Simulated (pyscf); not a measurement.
Single points on ωB97X-D3(BJ)/def2-SVP structures (PySCF, gas phase). Correlated levels are frozen-core, on RHF or UHF. ΔMP2 is the change of the MP2 total energy from the triple- to the quadruple-zeta basis.

SMILES: ClC=CCl
```xyz
6

Cl     1.7243     1.1704    -1.0172
C      1.1466    -0.2865    -0.2977
C      0.5072    -0.2822     0.8696
Cl    -0.0711    -1.7382     1.5904
H      1.3437    -1.1985    -0.8662
H      0.3104     0.6300     1.4376
```
Charge 0, spin multiplicity 1.

How much does it cost (ΔH, 298 K, CCSD(T)/def2-TZVPP + ΔMP2(QZVPP)) to split Cl–CH=CH–Cl at its C–Cl bond into Cl• + •HC=CH–Cl?

C–Cl to Cl• + •HC=CH–Cl: 93.7 kcal/mol. The radicals are drawn with the spin at the cut bond; how far it spreads was not checked. Other isomers of •HC=CH–Cl were not searched in full and may lie lower. The CCSD(T) − MP2 part came from the unnamed code, without density fitting, on the same reference. A UHF reference is spin-contaminated (<S²> up to 0.98), which harms MP2 most. Left out: the spin-orbit lowering of Cl.
